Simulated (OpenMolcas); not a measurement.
**A workflow on MgHCl (SMILES [MgH][Cl])**

We compute a single-point energy (UHF/STO-3G), then a single-point energy (CASSCF(2,2)/STO-3G), then a single-point energy (CASPT2(2,2)/STO-3G), then the energy (SC-NEVPT2(2,2)/STO-3G), then a single-point energy (MRCI(2,2)/STO-3G) of MgHCl. 

The calculation is run with OpenMolcas 26.06.

3 further runs of the same task are left out: 1 for a known fault of the program, 2 set aside as unsound or not needed.

### Step 1. The system as given

The species is MgHCl (3 atoms), meant as a singlet with charge 0. As SMILES, `[MgH][Cl]`. The Mg1–H3 distance was set to 3.372 Å, away from the relaxed value. At this shape a bond of the SMILES string is far longer than usual.

Bond lengths: Mg1–Cl2 2.187 Å.

### Step 2. A single-point energy at UHF/STO-3G (run 1)

struct.xyz reads:

```xyz
3

Mg     1.327508    -0.206701     0.703004
Cl     3.244008    -0.470201     1.723104
H     -1.627500     0.202700    -0.868200
```

step1.inp reads:

```
* ClHMg Hartree-Fock
>>> EXPORT MOLCAS_PRINT=2

&GATEWAY
  BasLib = $CurrDir
  Coord = struct.xyz
  Basis = STO-3G
  Group = NoSym

&SEWARD

&SCF
  UHF
  Scramble = 0.25
  PrOrbitals = 1 1
```

The basis set STO-3G is read from a file made from the Basis Set Exchange's data (not shown).

Started as:

```sh
export MOLCAS_MEM=1860
pymolcas step1.inp > step1.log
```

Standard output:

```text
--- Start Module: gateway ---
[...]
--- Stop Module: gateway /rc=_RC_ALL_IS_WELL_ ---
--- Start Module: seward ---
[...]
      Basis functions           19
--- Stop Module: seward /rc=_RC_ALL_IS_WELL_ ---
--- Start Module: scf ---
[...]
       Convergence after  15 Iterations
[...]
::    Total SCF energy                               -652.2103564043
[...]
      Total spin, S                                     0.6126817535
[...]
      Total electronic charge=   30.000000
      Total            charge=   -0.000000
[...]
      Dipole Moment (debye):
      Origin of the operator (angstrom)=    2.3955   -0.3535    1.2715
                   X= -5.4648E+00               Y=  7.5124E-01               Z= -2.9088E+00           Total=  6.2362E+00
      Quadrupole Moment (debye*angstrom):
[...]
--- Stop Module: scf /rc=_RC_ALL_IS_WELL_ ---
[...]
```

It took 1.9 s on 1 thread of Arm Neoverse V1, shared host; peak memory 0.37 GiB.

### Step 3. The energy at CASSCF(2,2)/STO-3G (run 2)

struct.xyz is that of step 2.

step2.input reads:

```
&GATEWAY
  BASLIB=$CurrDir
  COORD=struct.xyz
  BASIS=STO-3G
  GROUP=NoSym

&SEWARD

&RASSCF
  FILEORB=$CurrDir/step1.UnaOrb
  SPIN=1
  NACTEL=2 0 0
  INACTIVE=14
  RAS2=2
  ORBLISTING=Nothing
```

The basis set STO-3G is read from a file made from the Basis Set Exchange's data (not shown).

Started as:

```sh
export MOLCAS_MEM=1860
pymolcas step2.input > step2.log
```

Standard output:

```text
--- Start Module: gateway ---
[...]
--- Stop Module: gateway /rc=_RC_ALL_IS_WELL_ ---
--- Start Module: seward ---
[...]
      Basis functions           19
--- Stop Module: seward /rc=_RC_ALL_IS_WELL_ ---
--- Start Module: rasscf ---
[...]
      Number of active orbitals                  2
[...]
      Spin quantum number                      0.0
[...]
      Active orbitals                            2
[...]
      Number of CSFs                             3
[...]
      Number of root(s) required                 1
[...]
      Convergence after  7 iterations
[...]
      printout of CI-coefficients larger than  0.05 for root  1
      energy=    -652.212200
      conf/sym  11     Coeff  Weight
             1  20  -0.78195 0.61144
             3  02   0.62334 0.38856
      Natural orbitals and occupation numbers for root  1
      sym 1:   1.222882   0.777118
      ************************************************************************************************************************
      *                                                    Final results                                                     *
[...]
::    RASSCF root number  1 Total energy:   -652.21219964
[...]
      Total electronic charge=   30.000000
      Total            charge=   -0.000000
[...]
      Dipole Moment (debye):
      Origin of the operator (angstrom)=    2.3955   -0.3535    1.2715
                   X= -5.3752E+00               Y=  7.3878E-01               Z= -2.8612E+00           Total=  6.1339E+00
      Quadrupole Moment (debye*angstrom):
[...]
--- Stop Module: rasscf /rc=_RC_ALL_IS_WELL_ ---
[...]
```

Run time: 1.9 s. Hardware: 1 thread of Arm Neoverse V1, shared host; peak memory 0.37 GiB.

### Step 4. A single-point energy at CASPT2(2,2)/STO-3G (run 3)

struct.xyz is that of step 3.

step3.input reads:

```
* ClHMg CASPT2
&GATEWAY
BasLib=$CurrDir
Coord=struct.xyz
Basis=STO-3G
Group=NoSym
&SEWARD
&RASSCF
FileOrb=$CurrDir/step2.RasOrb
Spin=1
Nactel=2 0 0
Inactive=14
Ras2=2
OrbListing=Nothing
&CASPT2
Imaginary=0.1
Frozen=6
```

The basis set STO-3G is read from a file made from the Basis Set Exchange's data (not shown).

Started as:

```sh
export MOLCAS_MEM=1860
pymolcas step3.input > step3.log
```

Standard output:

```text
--- Start Module: gateway ---
[...]
--- Stop Module: gateway /rc=_RC_ALL_IS_WELL_ ---
[...]
      Basis functions           19
[...]
--- Start Module: rasscf ---
[...]
      Number of active orbitals                  2
[...]
      Spin quantum number                      0.0
[...]
      Active orbitals                            2
[...]
      Number of CSFs                             3
[...]
      Number of root(s) required                 1
[...]
      Convergence after  4 iterations
[...]
      printout of CI-coefficients larger than  0.05 for root  1
      energy=    -652.212200
      conf/sym  11     Coeff  Weight
             1  20  -0.78195 0.61144
             3  02   0.62334 0.38856
      Natural orbitals and occupation numbers for root  1
      sym 1:   1.222882   0.777118
      ************************************************************************************************************************
      *                                                    Final results                                                     *
[...]
::    RASSCF root number  1 Total energy:   -652.21219964
[...]
      Total electronic charge=   30.000000
      Total            charge=   -0.000000
[...]
      Dipole Moment (debye):
      Origin of the operator (angstrom)=    2.3955   -0.3535    1.2715
                   X= -5.3752E+00               Y=  7.3878E-01               Z= -2.8612E+00           Total=  6.1339E+00
      Quadrupole Moment (debye*angstrom):
[...]
--- Stop Module: rasscf /rc=_RC_ALL_IS_WELL_ ---
--- Start Module: caspt2 ---
[...]
 ###    WARNING: User changed nr of frozen orbitals.                         ###
 ###############################################################################
[...]
      E2 (Variational):          -0.0231023694
      Total energy:            -652.2353020139
[...]
      Reference weight:           0.99306
[...]
::    CASPT2 Root  1     Total energy:   -652.23530201
[...]
--- Stop Module: caspt2 /rc=_RC_ALL_IS_WELL_ ---
[...]
```

Run time: 1.9 s. Hardware: 1 thread of Arm Neoverse V1, shared host; peak memory 0.37 GiB.

### Step 5. The energy at SC-NEVPT2(2,2)/STO-3G (run 4)

struct.xyz is that of step 4.

step4.inp reads:

```
* ClHMg NEVPT2
>>> EXPORT MOLCAS_PRINT=2

&GATEWAY
  BASLIB
  $CurrDir
  COORD
  struct.xyz
  BASIS
  STO-3G
  GROUP
  NoSym

&SEWARD

&RASSCF
  FILEORB
  $CurrDir/step2.RasOrb
  SPIN
  1
  NACTEL
  2 0 0
  INACTIVE
  14
  RAS2
  2
  ORBLISTING
  Nothing

&CASPT2
  SC-NEVPT2
  FROZEN
  6
```

The basis set STO-3G is read from a file made from the Basis Set Exchange's data (not shown).

Started as:

```sh
export MOLCAS_MEM=1860
pymolcas step4.inp > step4.log
```

Standard output:

```text
--- Start Module: gateway ---
[...]
--- Stop Module: gateway /rc=_RC_ALL_IS_WELL_ ---
[...]
      Basis functions           19
[...]
--- Start Module: rasscf ---
[...]
      Number of active orbitals                  2
[...]
      Spin quantum number                      0.0
[...]
      Active orbitals                            2
[...]
      Number of CSFs                             3
[...]
      Number of root(s) required                 1
[...]
      Convergence after  4 iterations
[...]
      printout of CI-coefficients larger than  0.05 for root  1
      energy=    -652.212200
      conf/sym  11     Coeff  Weight
             1  20  -0.78195 0.61144
             3  02   0.62334 0.38856
      Natural orbitals and occupation numbers for root  1
      sym 1:   1.222882   0.777118
      ************************************************************************************************************************
      *                                                    Final results                                                     *
[...]
::    RASSCF root number  1 Total energy:   -652.21219964
[...]
      Total electronic charge=   30.000000
      Total            charge=   -0.000000
[...]
      Dipole Moment (debye):
      Origin of the operator (angstrom)=    2.3955   -0.3535    1.2715
                   X= -5.3752E+00               Y=  7.3878E-01               Z= -2.8612E+00           Total=  6.1339E+00
      Quadrupole Moment (debye*angstrom):
[...]
--- Stop Module: rasscf /rc=_RC_ALL_IS_WELL_ ---
--- Start Module: caspt2 ---
[...]
 ###    WARNING: User changed nr of frozen orbitals.                         ###
 ###############################################################################
[...]
      E2 (Variational):          -0.0228822862
[...]
      E2 (Variational):          -0.0228773923
      Total energy:            -652.2350770368
[...]
      Reference weight:           0.99328
[...]
::    SC-NEVPT2 Root  1     Total energy:   -652.23507704
[...]
--- Stop Module: caspt2 /rc=_RC_ALL_IS_WELL_ ---
[...]
```

Run time: 1.9 s. Hardware: 1 thread of Arm Neoverse V1, shared host; peak memory 0.37 GiB.

### Step 6. The energy at MRCI(2,2)/STO-3G (run 5)

struct.xyz is that of step 5.

step5.inp reads:

```
* ClHMg MRCI
&GATEWAY
BASLIB=$CurrDir
COORD=struct.xyz
BASIS=STO-3G
GROUP=NoSym
&SEWARD
&RASSCF
FILEORB=$CurrDir/step2.RasOrb
SPIN=1
NACTEL=2 0 0
INACTIVE=14
RAS2=2
ORBLISTING=Nothing
&MOTRA
LUMORB
FROZEN=6
&GUGA
ELECTRONS=18
SPIN=1
INACTIVE=8
ACTIVE=2
CIALL=1
&MRCI
SDCI
```

The basis set STO-3G is read from a file made from the Basis Set Exchange's data (not shown).

Started as:

```sh
export MOLCAS_MEM=1860
pymolcas step5.inp > step5.log
```

Standard output:

```text
--- Start Module: gateway ---
[...]
--- Stop Module: gateway /rc=_RC_ALL_IS_WELL_ ---
[...]
      Basis functions           19
[...]
      Number of active orbitals                  2
[...]
      Spin quantum number                      0.0
[...]
      Active orbitals                            2
[...]
      Number of CSFs                             3
[...]
      Number of root(s) required                 1
[...]
      Convergence after  4 iterations
[...]
      printout of CI-coefficients larger than  0.05 for root  1
      energy=    -652.212200
      conf/sym  11     Coeff  Weight
             1  20  -0.78195 0.61144
             3  02   0.62334 0.38856
      Natural orbitals and occupation numbers for root  1
      sym 1:   1.222882   0.777118
      ************************************************************************************************************************
      *                                                    Final results                                                     *
[...]
::    RASSCF root number  1 Total energy:   -652.21219964
[...]
      Dipole Moment (debye):
      Origin of the operator (angstrom)=    2.3955   -0.3535    1.2715
                   X= -5.3752E+00               Y=  7.3878E-01               Z= -2.8612E+00           Total=  6.1339E+00
      Quadrupole Moment (debye*angstrom):
[...]
      *** WARNING: Default frozen orbitals is overwritten by user input.
      *** Default values:   7
[...]
--- Start Module: guga ---
[...]
--- Stop Module: guga /rc=_RC_ALL_IS_WELL_ ---
--- Start Module: mrci ---
[...]
       (But an ACPF correction will be computed)
       USE THE DEFAULT ACPF G-VALUE GFAC=  0.11111111111111110
[...]
                      CI ENERGY:  -652.23739126
[...]
                ACPF CORRECTION:    -0.00026714
[...]
      Total electronic charge=   30.000000
      Total            charge=   -0.000000
[...]
     ACPF CORRECTION:     -0.00026714
[...]
  CI State   1     Total energy:   -652.23739126     QDav:     -0.00030093     QACPF:     -0.00026714
[...]
--- Stop Module: mrci /rc=_RC_ALL_IS_WELL_ ---
[...]
```

Wall time 1.9 s (1 thread of Arm Neoverse V1, shared host); peak memory 0.37 GiB.

### Step 7. Results

| quantity | value |
| --- | --- |
| run 1, UHF/STO-3G: total energy | -652.21036 Eh |
| run 1, UHF/STO-3G: dipole moment | 6.24 D |
| run 1, UHF/STO-3G: HOMO energy | -3.99 eV |
| run 1, UHF/STO-3G: LUMO energy | 7.55 eV |
| run 1, UHF/STO-3G: HOMO–LUMO gap | 11.54 eV |
| run 1, UHF/STO-3G: ⟨S²⟩ | 0.988 |
| run 2, CASSCF(2,2)/STO-3G: total energy | -652.21220 Eh |
| run 2, CASSCF(2,2)/STO-3G: dipole moment (CASSCF density) | 6.13 D |
| run 3, CASPT2(2,2)/STO-3G: total energy | -652.23530 Eh |
| run 3, CASPT2(2,2)/STO-3G: dipole moment (CASSCF density) | 6.13 D |
| run 4, SC-NEVPT2(2,2)/STO-3G: total energy | -652.23508 Eh |
| run 4, SC-NEVPT2(2,2)/STO-3G: dipole moment (CASSCF density) | 6.13 D |
| run 5, MRCI(2,2)/STO-3G: total energy | -652.23739 Eh |
| run 5, MRCI(2,2)/STO-3G: dipole moment (CASSCF density) | 6.13 D |

**Reading.** ⟨S²⟩ (run 1, UHF/STO-3G) is 0.99 where a pure singlet has 0.00: the reference is spin-contaminated. Mulliken charges (run 1, UHF/STO-3G) run from -0.68 on Cl2 to +0.69 on Mg1; they depend strongly on the basis. Mulliken charges (run 3, CASPT2(2,2)/STO-3G) of the CASSCF density run from -0.68 on Cl2 to +0.69 on Mg1. Mulliken charges (run 5, MRCI(2,2)/STO-3G) of the CASSCF density run from -0.68 on Cl2 to +0.69 on Mg1.
